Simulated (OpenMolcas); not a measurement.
# AlH2O (SMILES [O][AlH2]): a chain of runs, part 2 of 4

OpenMolcas 26.06. Earlier steps stand in the parts before.

## (4) An energy scan at CASPT2(3,3)/ANO-RCC-VDZP (DKH2, ipea shift 0.25 Eh, pt2 variant SS) (run 3)

The input, step3.inp:

```
>>> COPY $CurrDir/step2.RasOrb $Project.RasOrb
>>> ForEach K in (1, 2, 3, 4, 5, 6, 7, 8, 9)
&GATEWAY
Coord = $CurrDir/point$K.xyz
Basis = ANO-RCC-VDZP
Group = NoSym
&SEWARD
&RASSCF
FileOrb = $Project.RasOrb
Spin = 2
Nactel = 3 0 0
Inactive = 10
Ras2 = 3
OrbListing = Nothing
&CASPT2
Imaginary = 0.2
Frozen = 6
>>> EndDo
```

The run is started by

```
export MOLCAS_MEM=1860
pymolcas step3.inp > step3.log
```

Output:

```text
--- Start Module: gateway ---

                                              &GATEWAY

                       available to each process: 1.9 GB of memory, 1 thread

++    Symmetry information:
      ---------------------

                    Character Table for C1

                             E
                    a        1  x, y, xy, Rz, z, xz, Ry, yz, Rx, I
--

++    Basis set information:
      ----------------------

      Basis set label: O.ANO-RCC...3S2P1D.

      Electronic valence basis set:
      ------------------
      Associated Effective Charge   8.000000 au
      Associated Actual Charge      8.000000 au
      Nuclear Model: Point charge

      Shell  nPrim  nBasis  Cartesian Spherical Contaminant
         s      14       3        X
         p       9       2        X
         d       4       1                 X

      Basis set label: AL.ANO-RCC...4S3P1D.

      Electronic valence basis set:
      ------------------
      Associated Effective Charge  13.000000 au
      Associated Actual Charge     13.000000 au
      Nuclear Model: Point charge

      Shell  nPrim  nBasis  Cartesian Spherical Contaminant
         s      17       4        X
         p      12       3        X
         d       5       1                 X

      Basis set label: H.ANO-RCC...2S1P.

      Electronic valence basis set:
      ------------------
      Associated Effective Charge   1.000000 au
      Associated Actual Charge      1.000000 au
      Nuclear Model: Point charge

      Shell  nPrim  nBasis  Cartesian Spherical Contaminant
         s       8       2        X
         p       4       1        X
--

++    Molecular structure info:
      -------------------------

                    ************************************************
                    **** Cartesian Coordinates / bohr, angstrom ****
                    ************************************************

     Center  Label                x              y              z                     x              y              z
        1      O1               0.108625      -1.451085       2.368878              0.057482      -0.767881       1.253556
        2      AL2              0.021354       0.056503      -0.151934              0.011300       0.029900      -0.080400
        3      H3              -2.172429      -0.681813      -2.033345             -1.149600      -0.360800      -1.076000
        4      H4               2.137469       2.129343      -0.501344              1.131100       1.126800      -0.265300

                    ***************************************
                    *    InterNuclear Distances / bohr    *
                    ***************************************

               1 O1            2 AL2           3 H3            4 H4
    1 O1       0.000000
    2 AL2      2.938525        0.000000
    3 H3       5.017425        2.982868        0.000000
    4 H4       5.017355        2.982734        5.368878        0.000000

                    *******************************************
                    *    InterNuclear Distances / angstrom    *
                    *******************************************

               1 O1            2 AL2           3 H3            4 H4
    1 O1       0.000000
    2 AL2      1.555000        0.000000
    3 H3       2.655107        1.578466        0.000000
    4 H4       2.655070        1.578395        2.841088        0.000000

                    **************************************
                    *    Valence Bond Angles / degree    *
                    **************************************
                          Atom centers                 Phi
                      1 O1       2 AL2      3 H3       115.84
                      1 O1       2 AL2      4 H4       115.85
                      3 H3       2 AL2      4 H4       128.31
--

            Nuclear Potential Energy             47.48371673 au

--- Stop Module: gateway /rc=_RC_ALL_IS_WELL_ ---

--- Start Module: seward ---

                                              &SEWARD

                       available to each process: 1.9 GB of memory, 1 thread

               SEWARD will generate:
                  Multipole Moment integrals up to order  2
                  Kinetic Energy integrals
                  Nuclear Attraction integrals (point charge)
                  One-Electron Hamiltonian integrals
                  Velocity integrals
                  Relativistic Douglas-Kroll-Hess integrals:
                    - Parametrization         : EXP
                    - DKH order of Hamiltonian: 2
                    - DKH order of Properties : 0
                         - multipole moment operators
                         - electric potential operators
                         - contact operators
                  Orbital angular momentum around (  0.0506  -0.4496   0.6943 )
                  Velocity quadrupole around (  0.0506  -0.4496   0.6943 )
                  Atomic mean-field integrals
                  Two-Electron Repulsion integrals

                   Integrals are discarded if absolute value <: 1.00E-14
                   Integral cutoff threshold is set to       <: 1.00E-16

            Nuclear Potential Energy             47.48371673 au

      Basis set specifications :
      Symmetry species         a
      Basis functions           42

--- Stop Module: seward /rc=_RC_ALL_IS_WELL_ ---
--- Module seward spent 3 seconds ---

--- Start Module: rasscf ---

                                              &RASSCF

                       available to each process: 1.9 GB of memory, 1 thread

      Header of the ONEINT file:
      --------------------------

      OrdInt status: non-squared

[... 87 lines left out ...]
      Convergence after 12 iterations
[... 12 lines left out ...]
      conf/sym  111     Coeff  Weight
[... 14 lines left out ...]
      RASSCF energy for state  1                   -318.42752714
[... 42 lines left out ...]
      Dipole Moment (debye):
[... 121 lines left out ...]
      Imaginary shift                            0.20
[... 49 lines left out ...]
      Total energy:            -318.6291242073
[... 259 lines left out ...]
                                         RASSCF iterations: Energy and convergence statistics
[... 21 lines left out ...]
      energy=    -318.453213
[... 11 lines left out ...]
++    Final optimization conditions:
[... 17 lines left out ...]
      Von Neumann Entropy (Root   1) =  0.56466
[... 108 lines left out ...]
 ###    WARNING: User changed nr of frozen orbitals.                         ###
[... 89 lines left out ...]
      Reference energy:        -318.4532125747
[... 195 lines left out ...]
      Nuclear repulsion energy =   40.73623476
[... 88 lines left out ...]
      printout of CI-coefficients larger than  0.05 for root  1
[... 9 lines left out ...]
      *                                                    Final results                                                     *
[... 19 lines left out ...]
::    RASSCF root number  1 Total energy:   -318.44882715
[... 97 lines left out ...]
      Spin density orbitals for root   1 are written to the SPDORB.1 file
[... 99 lines left out ...]
  FINAL CASPT2 RESULT:
[... 30 lines left out ...]
::    CASPT2 Root  1     Total energy:   -318.64997069
[... 252 lines left out ...]
      Note: transformation to natural orbitals
[... 9 lines left out ...]
      Natural orbitals and occupation numbers for root  1
[... 20 lines left out ...]
      Final state energy(ies):
[... 99 lines left out ...]
      Natural orbitals for root   1 are written to the RASORB.1 file
[... 72 lines left out ...]
 Compute H0 matrices for state    1
[... 35 lines left out ...]
      Reference weight:           0.93339
[... 267 lines left out ...]
      Convergence after 17 iterations
[... 12 lines left out ...]
      conf/sym  111     Coeff  Weight
[... 16 lines left out ...]
      RASSCF energy for state  1                   -318.38360146
[... 42 lines left out ...]
      Dipole Moment (debye):
[... 122 lines left out ...]
      Imaginary shift                            0.20
[... 50 lines left out ...]
      Total energy:            -318.5778192849
[... 259 lines left out ...]
                                         RASSCF iterations: Energy and convergence statistics
[... 21 lines left out ...]
      energy=    -318.350226
[... 13 lines left out ...]
++    Final optimization conditions:
[... 17 lines left out ...]
      Von Neumann Entropy (Root   1) =  1.11928
[... 107 lines left out ...]
 ###    WARNING: User changed nr of frozen orbitals.                         ###
[... 87 lines left out ...]
      Reference energy:        -318.3502255560
[... 195 lines left out ...]
      Nuclear repulsion energy =   26.76494226
[... 88 lines left out ...]
      printout of CI-coefficients larger than  0.05 for root  1
[... 11 lines left out ...]
      *                                                    Final results                                                     *
[... 19 lines left out ...]
::    RASSCF root number  1 Total energy:   -318.33387519
[... 96 lines left out ...]
      Spin density orbitals for root   1 are written to the SPDORB.1 file
[... 96 lines left out ...]
  FINAL CASPT2 RESULT:
[... 30 lines left out ...]
::    CASPT2 Root  1     Total energy:   -318.50710835
[... 252 lines left out ...]
      Note: transformation to natural orbitals
[... 10 lines left out ...]
      Natural orbitals and occupation numbers for root  1
[... 20 lines left out ...]
      Final state energy(ies):
[... 98 lines left out ...]
      Natural orbitals for root   1 are written to the RASORB.1 file
[... 72 lines left out ...]
 Compute H0 matrices for state    1
[... 32 lines left out ...]
      Reference weight:           0.94283
[... 267 lines left out ...]
      Convergence after  9 iterations
[... 12 lines left out ...]
      conf/sym  111     Coeff  Weight
[... 16 lines left out ...]
      RASSCF energy for state  1                   -318.32763787
[... 42 lines left out ...]
      Dipole Moment (debye):
[... 35 lines left out ...]
      LoProp Charges per center

                   O1       AL2      H3       H4
      Nuclear      8.0000  13.0000   1.0000   1.0000
      Electronic  -8.0009 -12.6934  -1.1529  -1.1529

      Total       -0.0009   0.3066  -0.1529  -0.1529
--

      Natural Bond Order analysis for root number:  1

++    Natural Bond Order analysis
      ---------------------------
      Based on LoProp computed density
      -------------------------------------------------------------------------------------
      Atom A       Atom B       Bond Order
      -------------------------------------------------------------------------------------
      NBO located      1.000 non-bonded electrons on atom O1
      NBO located      1.000 non-bonded electrons on atom O1
      NBO located      1.007 non-bonded electrons on atom AL2
      NBO located      1.000 non-bonded electrons on atom AL2
      NBO located      1.000 non-bonded electrons on atom AL2
      NBO located      1.000 non-bonded electrons on atom AL2
      NBO located      1.001 non-bonded electrons on atom AL2
      The remaining    5.318 electrons are to be considered as diffuse
--

--

      Average orbitals are written to the RASORB file
      Natural orbitals for root   1 are written to the RASORB.1 file
      Spin density orbitals for root   1 are written to the SPDORB.1 file

--- Stop Module: rasscf /rc=_RC_ALL_IS_WELL_ ---
--- Module rasscf spent 1 second ---

--- Start Module: caspt2 ---

                                              &CASPT2

                       available to each process: 1.9 GB of memory, 1 thread

 ###############################################################################
 ###    WARNING: User changed nr of frozen orbitals.                         ###
 ###############################################################################

++    Wave function specifications:
      -----------------------------

      Number of closed shell electrons           8
      Number of electrons in active shells       3
      Max number of holes in RAS1 space          0
      Max number of electrons in RAS3 space      0
      Number of inactive orbitals                4
      Number of active orbitals                  3
      Number of secondary orbitals              29
      Spin quantum number                      0.5
      State symmetry                             1
      Number of CSFs                             8
      Number of CASSCF root(s) available         1
      CASPT2 state passed to geometry opt.       1
      A file JOBMIX will be created
      This is a CASSCF or RASSCF reference function
--

++    Orbital specifications:
      -----------------------

      Symmetry species                           1
                                                 a
      Frozen orbitals                            6
      Inactive orbitals                          4
      Active orbitals                            3
      Secondary orbitals                        29
      Deleted orbitals                           0
      Number of basis functions                 42
--

++    CASPT2 specifications:
      ----------------------

      Type of calculation                        SS-CASPT2
      Fock operator                              state-specific
      IPEA shift                                 0.25
      Real shift                                 0.00
      Imaginary shift                            0.20
      The input orbitals will be transformed to quasi-canonical
--

--------------------------------------------------------------------------------
 Estimated memory requirements:
  POLY3 :                   250248
  RHS:                      263038
  SIGMA :                   270880
  PRPCTL:                        0
 Available workspace:    232489796

++ CASPT2 computation for group   1

********************************************************************************
 Multi-State initialization phase begins for group   1
--------------------------------------------------------------------------------
********************************************************************************
 Compute H0 matrices for state    1
--------------------------------------------------------------------------------
--------------------------------------------------------------------------------
 H0 matrices have been computed.

********************************************************************************
  CASPT2 EQUATION SOLUTION
--------------------------------------------------------------------------------

  Total nr of CASPT2 parameters:
   Before reduction:       25155
   After  reduction:       22994

 Variance of |WF0>:       0.5536867805

 The contributions to the second order correlation energy in atomic units.
-----------------------------------------------------------------------------------------------------------------------------
  IT.      VJTU        VJTI        ATVX        AIVX        VJAI        BVAT        BJAT        BJAI        TOTAL       RNORM
-----------------------------------------------------------------------------------------------------------------------------
   1    -0.000001   -0.000006   -0.000016   -0.022566   -0.013972   -0.006950   -0.048339   -0.073700   -0.165550    0.001886
   2    -0.000001   -0.000006   -0.000017   -0.022593   -0.013977   -0.006982   -0.048479   -0.073704   -0.165758    0.000096
   3    -0.000001   -0.000006   -0.000017   -0.022594   -0.013978   -0.006982   -0.048480   -0.073704   -0.165761    0.000010
   4    -0.000001   -0.000006   -0.000017   -0.022594   -0.013977   -0.006982   -0.048480   -0.073704   -0.165760    0.000001
-----------------------------------------------------------------------------------------------------------------------------

  FINAL CASPT2 RESULT:

      Reference energy:        -318.3276378722
      E2 (Non-variational):      -0.1657601847
      Shift correction:          -0.0010802653
      E2 (Variational):          -0.1668404500
      Total energy:            -318.4944783222
      Residual norm:              0.0000002161
      Reference weight:           0.94342

      Contributions to the CASPT2 correlation energy
      Active & Virtual Only:         -0.0069983135
      One Inactive Excited:          -0.0710745176
      Two Inactive Excited:          -0.0876873536

++ Denominators, etc.
--------------------------------------------------------------------------------------------------------------
 Report on small energy denominators, large coefficients, and large energy contributions.
CASE  SYMM ACTIVE-MIX  NON-ACTIVE INDICES          DENOMINATOR     RHS VALUE       COEFFICIENT     CONTRIBUTION
VJTU     1  Mu1.0001  In1.008                       0.26483619     -0.00000000      0.00000000     -0.00000000
VJTU     1  Mu1.0001  In1.009                       0.24729797      0.00000000      0.00000000      0.00000000
VJTU     1  Mu1.0001  In1.010                       0.14108451      0.00000131     -0.00000801     -0.00000000
[... 26 lines of this table left out ...]
BJAIM    1  Se1.023 In1.007 Se1.027 In1.008         3.32393715     -0.11062574      0.03316233     -0.00366861
--

   (Skipping property calculation,
    use PROP keyword to activate)
--

  Total CASPT2 energies:
::    CASPT2 Root  1     Total energy:   -318.49447832

  A NEW JOBIPH FILE NAMED 'JOBMIX' IS PREPARED.
********************************************************************************
--- Stop Module: caspt2 /rc=_RC_ALL_IS_WELL_ ---

>>> END FOREACH

.##################.
.# Happy landing! #.
.##################.

    Timing: Wall=39.91 User=33.76 System=6.02
```

Wall time 41 s (1 thread of Intel Xeon Platinum 8259CL at 2.50GHz (Skylake/Cascade Lake), shared host); peak memory 0.38 GiB.

The scan, from its lowest point:

```tsv
Al2–O1 (Å)	energy (kJ/mol)
1.555	67.3
1.727	0.0
1.900	12.6
2.159	86.5
2.505	202.0
2.936	316.3
3.455	387.6
4.146	414.2
5.182	420.8
```

(Part 2 of 4 ends here.)
